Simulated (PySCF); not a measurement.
Isomers of C4H2N2, mass 78.022 u with the commonest isotopes. Level of theory: PySCF 2.14.0, PBE0-D3(BJ)/def2-SVP geometry optimisation, gas phase. One conformer each, none proved a minimum here; rigid rotors.

Question: Order these by rotational constant B, smallest first.
A. maleonitrile, `N#C/C=C\C#N`
B. `C=C(C#N)C#N`
C. fumaronitrile (`C(/C=C/C#N)#N`)
D. `C(#CC#N)/C=N/[H]`

Answer: D (1349 MHz), C (1481 MHz), A (2584 MHz), B (2882 MHz).

Question: Order these by radius of gyration √(Σ m r²/M), largest first.
A. `N#C/C=C/C#N` (fumaronitrile)
B. `N#C/C=C\C#N` (maleonitrile)
C. `[H]/N=C/C#CC#N`
D. `C=C(C#N)C#N`

Answer: C (2.220 Å), A (2.124 Å), B (1.834 Å), D (1.799 Å).

Question: Order these by dipole moment, smallest first.
A. `C=C(C#N)C#N`
B. `[H]/N=C/C#CC#N`
C. `C(/C#N)=C/C#N` (maleonitrile)
D. fumaronitrile, `N#C/C=C/C#N`

Answer: D (0.01 D), A (4.22 D), B (4.73 D), C (5.14 D).

```json
{"SMILES": "C=C(C#N)C#N", "point group": "C2v", "Ia (u·Å²)": "77.08", "Ib (u·Å²)": "175.35", "Ic (u·Å²)": "252.43", "κ": "-0.61", "μa (D)": "0.00", "μb (D)": "4.22", "μc (D)": "0.00"}
{"SMILES": "N#C/C=C/C#N", "point group": "C2h", "Ia (u·Å²)": "10.84", "Ib (u·Å²)": "341.20", "Ic (u·Å²)": "352.04", "κ": "-1.00", "μa (D)": "0.00", "μb (D)": "0.01", "μc (D)": "0.00"}
{"SMILES": "[H]/N=C/C#CC#N", "point group": "Cs", "Ia (u·Å²)": "9.71", "Ib (u·Å²)": "374.67", "Ic (u·Å²)": "384.38", "κ": "-1.00", "μa (D)": "4.18", "μb (D)": "2.20", "μc (D)": "0.00"}
{"SMILES": "[H]/N=C(\\C#C)C#N", "point group": "Cs", "Ia (u·Å²)": "77.77", "Ib (u·Å²)": "174.03", "Ic (u·Å²)": "251.81", "κ": "-0.60", "μa (D)": "4.68", "μb (D)": "0.35", "μc (D)": "0.00"}
{"SMILES": "N#C/C=C\\C#N", "point group": "C2v", "Ia (u·Å²)": "66.71", "Ib (u·Å²)": "195.58", "Ic (u·Å²)": "262.29", "κ": "-0.77", "μa (D)": "0.00", "μb (D)": "5.14", "μc (D)": "0.00"}
```

Run times: 5 timed runs behind this (PBE0-D3(BJ)/def2-SVP geometry optimisation; inputs of 8 atoms) took 12 to 32 s of wall time each (median 20 s), on one thread of Intel Xeon Platinum 8259CL (where recorded). Some hosts were shared with other jobs.
